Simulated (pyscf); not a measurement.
HN=Ta(Cl)(Cl)–Cl (SMILES [NH]=[Ta]([Cl])([Cl])[Cl]) + H₂ (SMILES [H][H]) → H₂N–TaH(Cl)(Cl)–Cl (SMILES [NH2][TaH]([Cl])([Cl])[Cl]) (addition across a multiple bond or ene-type step; singlet surface; H–H broken, H–N, H–Ta formed). Optimised with ωB97X-D3(BJ)/def2-SVP in PySCF. Rate constants from transition-state theory at the high-pressure limit, ωB97M-D3(BJ)/def2-TZVP energies (ideal gas, 1 atm, RRHO with modes under 100 cm⁻¹ raised to 100, one conformer, R ln 2 for chiral ones without a mode under 150 cm⁻¹; no tunnelling), k in cm³ molecule⁻¹ s⁻¹.

| T (K) | 1000/T | log10 k |
|---|---|---|
| 298 | 3.354 | -32.74 |
| 600 | 1.667 | ? |
| 900 | 1.111 | -18.77 |
| 1200 | 0.833 | -16.95 |

Q: Fit an Arrhenius line to the three values, give the activation energy, and predict k at 600 K.

A: Least squares gives log10 k = -11.78 − 6.25 × 1000/T, so Ea = 6.25 × ln 10 × 1.987 = 28.6 kcal/mol, against an electronic barrier of 26.1. At 600 K the line gives -22.20; the computed value is -22.27 (ΔG‡ = 44.7 kcal/mol), a factor 1.2 under the line, since the plot is curved. On the product side the descent ends in a point that may be a rotor saddle (no frequency run), 2.0 kcal/mol over the lowest minimum found and 25.5 kcal/mol under the saddle at ωB97X-D3(BJ)/def2-TZVP. At the saddle there is also a short H–Ta contact that neither side keeps. This is the saddle that the search found; another between the same sides may lie lower. Elements past Kr carry the def2 core potentials, without spin-orbit coupling.
